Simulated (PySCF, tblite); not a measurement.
# C3H7F, a complex of two parts: NMR shifts, interaction energy, spin-spin couplings and core binding energies, part 3 of 3

tblite 0.8.0 and PySCF 2.14.0. Atoms count from 0, parts from 1. The steps go on from the part before.

## 9. Core-electron binding energies: SCAN, X2C

The job: settings as JSON, then the geometry in Å.

```
{"job": {"kind": "xps", "holes": 3}, "charge": 0, "multiplicity": 1, "parts": [{"atoms": "0-4", "charge": 0, "multiplicity": 1}, {"atoms": "5-10", "charge": 0, "multiplicity": 1}]}
C     -0.231749     0.022378     0.104000
F      1.138798    -0.127289     0.056296
H     -0.549133     0.036674     1.155654
H     -0.503112     0.968003    -0.386354
H     -0.699496    -0.815841    -0.429263
C      0.005170    -1.950360    -3.281209
C      0.484323    -0.708014    -3.261446
H      0.411522    -2.728357    -2.630212
H     -0.807513    -2.241397    -3.950526
H      1.294429    -0.421455    -2.587444
H      0.080798     0.069259    -3.914862
```

Level: delta-SCF UKS SCAN, pcX-2 on the ionised atom, pcseg-1 elsewhere, spin-free X2C.

Standard output:

```text
ground state, core basis on atom 0 (C), 122 functions
  cycle   1  E = -218.28711730  |g| = 4.95e-01
  cycle   2  E = -218.24228426  |g| = 7.11e-01
  cycle   3  E = -218.33887981  |g| = 1.02e-01
  cycle   4  E = -218.34072711  |g| = 2.76e-02
  cycle   5  E = -218.34089363  |g| = 4.25e-03
  cycle   6  E = -218.34089569  |g| = 2.50e-03
  cycle   7  E = -218.34089819  |g| = 8.41e-04
  cycle   8  E = -218.34089772  |g| = 1.74e-04
  E(ground) = -218.34170239 Eh
hole in C 1s of atom 0
  cycle   1  E = -207.02895164  |g| = 1.49e+00
  cycle   2  E = -204.54035681  |g| = 2.30e+00
  cycle   3  E = -207.17493171  |g| = 9.46e-01
  cycle   4  E = -207.49093562  |g| = 4.24e-01
  cycle   5  E = -207.55091148  |g| = 1.71e-01
  cycle   6  E = -207.55934049  |g| = 4.98e-02
  cycle   7  E = -207.56073711  |g| = 1.25e-02
  cycle   8  E = -207.56079912  |g| = 8.39e-03
  cycle   9  E = -207.56083764  |g| = 2.85e-03
  cycle  10  E = -207.56084441  |g| = 1.13e-03
  cycle  11  E = -207.56084561  |g| = 2.38e-04
  E(ion) = -207.56224676 Eh   <S^2> = 0.7722   hole on atom = 1.000   binding energy = 293.324 eV
ground state, core basis on atom 1 (F), 122 functions
  cycle   1  E = -218.38477426  |g| = 1.15e-01
  cycle   2  E = -218.38467079  |g| = 3.85e-02
  cycle   3  E = -218.38458114  |g| = 4.75e-02
  cycle   4  E = -218.38488661  |g| = 5.35e-03
  cycle   5  E = -218.38489389  |g| = 5.55e-04
  cycle   6  E = -218.38489328  |g| = 1.85e-04
  E(ground) = -218.38805862 Eh
hole in F 1s of atom 1
  cycle   1  E = -192.05064956  |g| = 2.58e+00
  cycle   2  E = -190.35887414  |g| = 2.50e+00
  cycle   3  E = -189.54868855  |g| = 1.66e+00
  cycle   4  E = -192.79635931  |g| = 4.62e-01
  cycle   5  E = -192.91905277  |g| = 1.09e-01
  cycle   6  E = -192.92161602  |g| = 8.64e-02
  cycle   7  E = -192.92508424  |g| = 3.17e-02
  cycle   8  E = -192.92563540  |g| = 1.02e-02
  cycle   9  E = -192.92568747  |g| = 2.86e-03
  cycle  10  E = -192.92569290  |g| = 6.71e-04
  cycle  11  E = -192.92569294  |g| = 1.39e-04
  E(ion) = -192.93465024 Eh   <S^2> = 0.7569   hole on atom = 1.000   binding energy = 692.623 eV
ground state, core basis on atom 6 (C), 122 functions
  cycle   1  E = -218.33891130  |g| = 6.69e-02
  cycle   2  E = -218.33835447  |g| = 6.64e-02
  cycle   3  E = -218.33898214  |g| = 2.93e-02
  cycle   4  E = -218.33914491  |g| = 1.03e-02
  cycle   5  E = -218.33917153  |g| = 8.80e-04
  cycle   6  E = -218.33917170  |g| = 2.53e-04
  E(ground) = -218.34083223 Eh
hole in C 1s of atom 6
  cycle   1  E = -207.09544071  |g| = 1.50e+00
  cycle   2  E = -204.89294606  |g| = 2.11e+00
  cycle   3  E = -207.31254415  |g| = 8.86e-01
  cycle   4  E = -207.60088103  |g| = 3.48e-01
  cycle   5  E = -207.64346112  |g| = 1.78e-01
  cycle   6  E = -207.65806810  |g| = 4.07e-02
  cycle   7  E = -207.65882437  |g| = 1.65e-02
  cycle   8  E = -207.65894856  |g| = 8.41e-03
  cycle   9  E = -207.65900572  |g| = 3.50e-03
  cycle  10  E = -207.65904128  |g| = 1.88e-03
  cycle  11  E = -207.65905050  |g| = 6.13e-04
  cycle  12  E = -207.65905140  |g| = 2.19e-04
  E(ion) = -207.65987497 Eh   <S^2> = 0.8031   hole on atom = 1.000   binding energy = 290.644 eV

== part 1 alone, relaxed ==
ground state, core basis on atom 0 (C), 74 functions
  cycle   1  E = -139.76334779  |g| = 3.91e-01
  cycle   2  E = -139.72750040  |g| = 6.22e-01
  cycle   3  E = -139.78818476  |g| = 6.13e-02
  cycle   4  E = -139.78879163  |g| = 2.53e-02
  cycle   5  E = -139.78893241  |g| = 3.79e-03
  cycle   6  E = -139.78893563  |g| = 2.40e-04
  E(ground) = -139.78501257 Eh
hole in C 1s of atom 0
  cycle   1  E = -128.47394021  |g| = 1.49e+00
  cycle   2  E = -127.81923307  |g| = 1.86e+00
  cycle   3  E = -128.91289231  |g| = 5.19e-01
  cycle   4  E = -128.97788796  |g| = 2.65e-01
  cycle   5  E = -129.00065365  |g| = 2.82e-02
  cycle   6  E = -129.00094252  |g| = 5.75e-03
  cycle   7  E = -129.00097616  |g| = 2.67e-03
  cycle   8  E = -129.00098450  |g| = 1.33e-03
  cycle   9  E = -129.00098700  |g| = 1.93e-04
  E(ion) = -128.99770951 Eh   <S^2> = 0.7722   hole on atom = 1.000   binding energy = 293.537 eV
ground state, core basis on atom 1 (F), 74 functions
  cycle   1  E = -139.83316579  |g| = 1.15e-01
  cycle   2  E = -139.83307414  |g| = 3.68e-02
  cycle   3  E = -139.83297650  |g| = 4.69e-02
  cycle   4  E = -139.83326383  |g| = 4.43e-03
  cycle   5  E = -139.83326809  |g| = 1.63e-04
  E(ground) = -139.83182907 Eh
hole in F 1s of atom 1
  cycle   1  E = -113.49942083  |g| = 2.57e+00
  cycle   2  E = -113.50357702  |g| = 2.09e+00
  cycle   3  E = -114.35293433  |g| = 2.73e-01
  cycle   4  E = -114.36807701  |g| = 3.86e-02
  cycle   5  E = -114.36848114  |g| = 1.86e-02
  cycle   6  E = -114.36862609  |g| = 4.60e-03
  cycle   7  E = -114.36863497  |g| = 5.55e-04
  cycle   8  E = -114.36863520  |g| = 1.57e-04
  E(ion) = -114.37301381 Eh   <S^2> = 0.7568   hole on atom = 1.000   binding energy = 692.770 eV

== part 2 alone, relaxed ==
ground state, core basis on atom 1 (C), 79 functions
  cycle   1  E = -78.54126314  |g| = 3.47e-01
  cycle   2  E = -78.52614360  |g| = 4.19e-01
  cycle   3  E = -78.57448146  |g| = 8.24e-03
  cycle   4  E = -78.57449167  |g| = 2.28e-03
  cycle   5  E = -78.57449322  |g| = 1.78e-03
  cycle   6  E = -78.57449371  |g| = 8.99e-04
  cycle   7  E = -78.57449423  |g| = 1.78e-05
  E(ground) = -78.57596123 Eh
hole in C 1s of atom 1
  cycle   1  E = -67.32897399  |g| = 1.50e+00
  cycle   2  E = -66.74437535  |g| = 1.75e+00
  cycle   3  E = -67.78940225  |g| = 4.67e-01
  cycle   4  E = -67.85489767  |g| = 2.50e-01
  cycle   5  E = -67.88928074  |g| = 3.57e-02
  cycle   6  E = -67.88995297  |g| = 8.39e-03
  cycle   7  E = -67.89008550  |g| = 4.42e-03
  cycle   8  E = -67.89014311  |g| = 2.64e-03
  cycle   9  E = -67.89016468  |g| = 7.44e-04
  cycle  10  E = -67.89016634  |g| = 3.95e-04
  E(ion) = -67.89088813 Eh   <S^2> = 0.8055   hole on atom = 1.000   binding energy = 290.756 eV
```

Wall time 19 s (1 thread of Arm Neoverse V1, shared host); peak memory 0.4 GiB.

The holes in one table. −ε is the ground-state orbital energy:

```csv
hole,stands for,environment,ΔSCF (eV),−ε (eV),⟨S²⟩
C1s on C0,C0,"carbon bonded to F, 3 H",293.32,275.5,0.772
F1s on F1,F1,fluorine bonded to C,692.62,666.2,0.757
C1s on C6,C6,"carbon bonded to C, 2 H",290.64,273.6,0.803
```

Against the parts alone, each relaxed by itself:

| hole | alone (eV) | in the cluster | change (eV) |
| --- | --- | --- | --- |
| C1s on C0 | 293.54 | 293.32 | -0.21 |
| F1s on F1 | 692.77 | 692.62 | -0.15 |
| C1s on C6 | 290.76 | 290.64 | -0.11 |

## 10. Comparing the runs

Energies in kcal/mol, with wall time:

```csv
run,counterpoise,BSSE,electrostatic,Pauli,orbital,dispersion,correlation,time
wB97M-D3(BJ)/def2-TZVPD,-1.38,0.08,-1.64,1.66,-0.40,-1.08,–,50 s
PBE0-D3(BJ)/def2-TZVPD,-1.40,0.07,-1.57,1.43,-0.45,-0.88,–,20 s
MP2/def2-TZVPD,-1.12,0.52,-1.69,2.37,-0.34,–,-1.97,6.1 s
```

## 11. Summary of results

What follows sums up all 3 parts.

| quantity | value |
| --- | --- |
| binding energy (GFN2-xTB) | -1.03 kcal/mol |
| point group | C1 |
| rotational constants (main isotopes) | 14.00, 2.32, 2.24 GHz |
| shieldings of C, H (PBE0/pcSseg-2) | C6 47.0, C5 49.4, C0 108.3, H9 25.1, H10 25.4, H7 25.4, H8 25.5, H4 26.9 ppm and more |
| largest proton shift on binding | H9, +0.39 ppm |
| interaction energy, counterpoise (wB97M-D3(BJ)/def2-TZVPD) | -1.38 kcal/mol |
| superposition error | 0.08 kcal/mol |
| binding energy (with deformation) | -1.39 kcal/mol |
| largest coupling of the table (B3LYP/pcJ-1) | 1J(C,F) C0–F1, -228.2 Hz |
| C1s binding energies, SCAN/pcX-2 (standing for 2 of 3 atoms) | C0 293.32, C6 290.64 eV |
| F1s binding energies, SCAN/pcX-2 | F1 692.62 eV |
| range of the interaction energy over the runs of this table | -1.40 to -1.12 kcal/mol |

**Reading.** At its xTB geometry the search ends with the contact C0···C6 (at van der Waals distance, 3.64 Å); 6 starts can't prove it the lowest minimum. A later relaxation moves these distances. The optimisation took 4 steps and gained 0.092 eV; among the close pairs (by a distance rule), C0–F1 changed most, from 1.337 to 1.380 Å. No frequency check was run at this level, so the end point may be a saddle. On binding (GIAO PBE0/pcSseg-2 NMR shielding, non-relativistic, gas phase), H9 moves most among the protons, 0.39 ppm downfield. The attractive terms split as electrostatic 53 %, dispersion 35 %, orbital 13 %, against 1.66 kcal/mol of Pauli repulsion. A part with a negative deformation was relaxed at another level. In the run at B3LYP/pcJ-1, the largest coupling of the table is C0–F1, -228.2 Hz, of which the Fermi-contact term gives -283.6 Hz. C0 (carbon bonded to F, 3 H) binds its C1s electron 2.68 eV more tightly than C6 (carbon bonded to C, 2 H). Only 2 of the 3 C atoms are covered by sound results. Binding moves the C1s level of C0 by -0.21 eV. The interaction energy runs from -1.40 (PBE0-D3(BJ)/def2-TZVPD) to -1.12 kcal/mol (MP2/def2-TZVPD).
